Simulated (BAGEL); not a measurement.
**RI-MP2/def2-SVP (density fitting with qzvpp-jkfit) run of C3H6S (SMILES SC1CC1)**

What is the energy change on altering one bond length of C3H6S at RI-MP2/def2-SVP (density fitting with qzvpp-jkfit)? 

Program for the calculation: BAGEL 1.2.2.

1 further run of the same task is left out (set aside as unsound or not needed).

### 1 The structure to begin with

C3H6S: 10 atoms, total charge 0, spin state singlet. SMILES: `SC1CC1`. Geometry: relaxed at GFN2-xTB. This is one conformer, not always the lowest.

Bond lengths: S1–C2 1.804 Å, C2–C3 1.495 Å, C2–C4 1.497 Å, C3–C4 1.497 Å, S1–H5 1.333 Å, C2–H6 1.081 Å, C3–H7 1.080 Å, C3–H8 1.079 Å, C4–H9 1.080 Å, C4–H10 1.079 Å. Some angles: S1–C2–C3 117.7°, S1–C2–C4 119.2°, C3–C2–C4 60.0°, C2–C3–C4 60.0°, C2–C4–C3 59.9°, S1–C2–H6 112.2°, C3–C2–H6 119.0°, C4–C2–H6 119.5°, C2–S1–H5 96.1°, C2–C3–H7 118.1°.

### 2 A single-point energy at RI-MP2/def2-SVP (density fitting with qzvpp-jkfit)

calc.json

```json
{ "bagel" : [

{
  "title" : "molecule",
  "basis" : "svp",
  "df_basis" : "qzvpp-jkfit",
  "angstrom" : true,
  "geometry" : [
    { "atom" : "S", "xyz" : [      -0.892270,       0.436550,      -1.796800 ] },
    { "atom" : "C", "xyz" : [      -0.629610,      -0.018120,      -0.071010 ] },
    { "atom" : "C", "xyz" : [       0.436630,      -1.022680,       0.229160 ] },
    { "atom" : "C", "xyz" : [       0.630350,       0.410950,       0.613320 ] },
    { "atom" : "H", "xyz" : [      -1.155750,       1.722950,      -1.564750 ] },
    { "atom" : "H", "xyz" : [      -1.554790,      -0.051990,       0.487730 ] },
    { "atom" : "H", "xyz" : [       0.244570,      -1.751410,       1.002130 ] },
    { "atom" : "H", "xyz" : [       1.011260,      -1.405160,      -0.600470 ] },
    { "atom" : "H", "xyz" : [       0.570770,       0.684960,       1.656070 ] },
    { "atom" : "H", "xyz" : [       1.338840,       0.993940,       0.044620 ] }
  ]
},

{
  "title" : "hf"
},

{
  "title" : "mp2",
  "ncore" : 8
}

]}
```

Run with:

```sh
$ BAGEL_NUM_THREADS=1 BAGEL calc.json > calc.out
```

What it wrote:

```text
* using 1 threads per process

  ===============================================================
  ===============================================================

  *** Geometry ***

  { "atom" : "S", "xyz" : [     -1.686146,      0.824960,     -3.395460 ] },
  { "atom" : "C", "xyz" : [     -1.189790,     -0.034242,     -0.134189 ] },
  { "atom" : "C", "xyz" : [      0.825111,     -1.932585,      0.433050 ] },
  { "atom" : "C", "xyz" : [      1.191189,      0.776583,      1.159007 ] },
  { "atom" : "H", "xyz" : [     -2.184051,      3.255904,     -2.956949 ] },
  { "atom" : "H", "xyz" : [     -2.938127,     -0.098247,      0.921676 ] },
  { "atom" : "H", "xyz" : [      0.462170,     -3.309685,      1.893751 ] },
  { "atom" : "H", "xyz" : [      1.911004,     -2.655368,     -1.134724 ] },
  { "atom" : "H", "xyz" : [      1.078599,      1.294387,      3.129519 ] },
  { "atom" : "H", "xyz" : [      2.530041,      1.878274,      0.084320 ] },

  Number of auxiliary basis functions:      461

  Since a DF basis is specified, we compute 2- and 3-index integrals:
    o Being stored without compression. Storage requirement is 0.030 GB

  Number of basis functions:       90
  Number of electrons      :       40

    * METHOD: MOLECULE                             0.18

  *** RHF ***

  === Nuclear Repulsion ===
   157.3718507133

      * DIIS with orbital gradients will be used.

  === RHF iteration (svp) ===
      0       -514.25836992          0.01373507           0.05
      1       -514.35854937          0.00659811           0.05
      2       -514.37747951          0.00151981           0.05
      3       -514.37899931          0.00024641           0.05
      4       -514.37904076          0.00009133           0.05
      5       -514.37904662          0.00001649           0.05
      6       -514.37904700          0.00000487           0.05
      7       -514.37904703          0.00000123           0.05
      8       -514.37904703          0.00000043           0.05
      9       -514.37904703          0.00000015           0.05
     10       -514.37904703          0.00000006           0.05
     11       -514.37904703          0.00000003           0.05
     12       -514.37904703          0.00000001           0.05
    * SCF iteration converged.

    * Permanent dipole moment:
           (   -0.088722,    -0.175534,    -0.613172) a.u.

    * METHOD: HF                                   0.72

  *** RHF ***

  === Nuclear Repulsion ===
   157.3718507133

      * DIIS with orbital gradients will be used.

  === RHF iteration (svp) ===
      0       -514.37904703          0.00000000           0.04
    * SCF iteration converged.

    * Permanent dipole moment:
           (   -0.088722,    -0.175534,    -0.613172) a.u.

  === DF-MP2 calculation ===

    * freezing 8 orbitals
    * 3-index integral transformation done
    * assembly done

      MP2 correlation energy:   -0.5501530841      0.03

      MP2 total energy:       -514.9292001135

    * METHOD: MP2                                  0.14

  ===============================================================
```

It took 1.2 s on 1 thread of Arm Neoverse V2, shared host; peak memory 0.12 GiB.

### 3 The distorted shape at the same level

calc.json

```json
{ "bagel": [

{
  "title": "molecule",
  "basis": "svp",
  "df_basis": "qzvpp-jkfit",
  "angstrom": "true",
  "geometry": [
    { "atom": "S", "xyz": [   -1.179600,    0.627800,   -1.381964 ] },
    { "atom": "C", "xyz": [   -0.916940,    0.173130,    0.343826 ] },
    { "atom": "C", "xyz": [    0.149300,   -0.831430,    0.643996 ] },
    { "atom": "C", "xyz": [    0.343020,    0.602200,    1.028156 ] },
    { "atom": "H", "xyz": [   -1.443080,    1.914200,   -1.149914 ] },
    { "atom": "H", "xyz": [   -1.842120,    0.139260,    0.902566 ] },
    { "atom": "H", "xyz": [   -0.042760,   -1.560160,    1.416966 ] },
    { "atom": "H", "xyz": [    1.011260,   -1.405160,   -0.600470 ] },
    { "atom": "H", "xyz": [    0.283440,    0.876210,    2.070906 ] },
    { "atom": "H", "xyz": [    1.051510,    1.185190,    0.459456 ] }
  ]
},
{
  "title": "hf"
},
{
  "title": "mp2",
  "ncore": 8
}

]}
```

Run with:

```sh
$ BAGEL_NUM_THREADS=1 BAGEL calc.json > calc.out
```

What it wrote:

```text
* using 1 threads per process

  ===============================================================
  ===============================================================

  *** Geometry ***

  { "atom" : "S", "xyz" : [     -2.229121,      1.186370,     -2.611533 ] },
  { "atom" : "C", "xyz" : [     -1.732765,      0.327168,      0.649737 ] },
  { "atom" : "C", "xyz" : [      0.282136,     -1.571175,      1.216976 ] },
  { "atom" : "C", "xyz" : [      0.648214,      1.137993,      1.942933 ] },
  { "atom" : "H", "xyz" : [     -2.727026,      3.617314,     -2.173023 ] },
  { "atom" : "H", "xyz" : [     -3.481102,      0.263163,      1.705603 ] },
  { "atom" : "H", "xyz" : [     -0.080805,     -2.948275,      2.677678 ] },
  { "atom" : "H", "xyz" : [      1.911004,     -2.655368,     -1.134724 ] },
  { "atom" : "H", "xyz" : [      0.535624,      1.655797,      3.913445 ] },
  { "atom" : "H", "xyz" : [      1.987066,      2.239685,      0.868246 ] },

  Number of auxiliary basis functions:      461

  Since a DF basis is specified, we compute 2- and 3-index integrals:
    o Being stored without compression. Storage requirement is 0.030 GB

  Number of basis functions:       90
  Number of electrons      :       40

    * METHOD: MOLECULE                             0.19

  *** RHF ***

  === Nuclear Repulsion ===
   155.5967135997

      * DIIS with orbital gradients will be used.

  === RHF iteration (svp) ===
      0       -514.16578735          0.01370036           0.05
      1       -514.26693271          0.00728794           0.05
      2       -514.29118280          0.00164475           0.05
      3       -514.29322046          0.00030059           0.05
      4       -514.29329474          0.00010981           0.05
      5       -514.29330713          0.00002666           0.05
      6       -514.29330827          0.00000888           0.05
      7       -514.29330839          0.00000268           0.05
      8       -514.29330840          0.00000101           0.05
      9       -514.29330840          0.00000035           0.05
     10       -514.29330840          0.00000012           0.05
     11       -514.29330840          0.00000006           0.05
     12       -514.29330840          0.00000002           0.05
     13       -514.29330840          0.00000001           0.05
    * SCF iteration converged.

    * Permanent dipole moment:
           (    0.024641,    -0.312940,    -0.707723) a.u.

    * METHOD: HF                                   0.78

  *** RHF ***

  === Nuclear Repulsion ===
   155.5967135997

      * DIIS with orbital gradients will be used.

  === RHF iteration (svp) ===
      0       -514.29330840          0.00000000           0.05
    * SCF iteration converged.

    * Permanent dipole moment:
           (    0.024641,    -0.312940,    -0.707724) a.u.

  === DF-MP2 calculation ===

    * freezing 8 orbitals
    * 3-index integral transformation done
    * assembly done

      MP2 correlation energy:   -0.5578168985      0.03

      MP2 total energy:       -514.8511252997

    * METHOD: MP2                                  0.14

  ===============================================================
```

Wall time 1.2 s (1 thread of Arm Neoverse V2, shared host); peak memory 0.12 GiB.

### 4 Results

Level: RI-MP2/def2-SVP (density fitting with qzvpp-jkfit), 8 core orbitals frozen.

```
                                                         quantity          value
                                        first shape: total energy  -514.92920 Eh
         first shape: correlation energy (8 core orbitals frozen)     -550.2 mEh
                                    distorted shape: total energy  -514.85113 Eh
     distorted shape: correlation energy (8 core orbitals frozen)     -557.8 mEh
energy change with the C3–H8 bond stretched from 1.079 to 1.619 Å       2.125 eV
```

**Reading.** One bond (distorted shape) is far stretched, which a spin-restricted single reference describes badly; perturbation theory on it can break down and give far too much correlation. With the C3–H8 bond stretched from 1.079 to 1.619 Å the energy rises by 2.12 eV (49 kcal/mol). The first shape isn't relaxed at this level, so the change isn't measured from a minimum. A restricted reference can't describe the breaking bond well at this length.
